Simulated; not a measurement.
Volume per atom (Å³)

A. Cu (fcc, Fm-3m)
B. Zn (hcp, P6₃/mmc)
C. Ga (Cmce)

Plane-wave PAW calculations with the program, its PAW set soft_1. Each column's cells are at rest at that level. Cells are local rest points, mostly with their start's symmetry.

```
cell    PBE  r2SCAN (own geometry)
----  -----  ---------------------
A     11.95                  11.46
B     15.24                    [?]
C     20.32                    [?]
```

**Question.** Some entries are withheld; supply them.

**Answer.** 
- B, r2SCAN (own geometry): 14.42
- C, r2SCAN (own geometry): 19.23
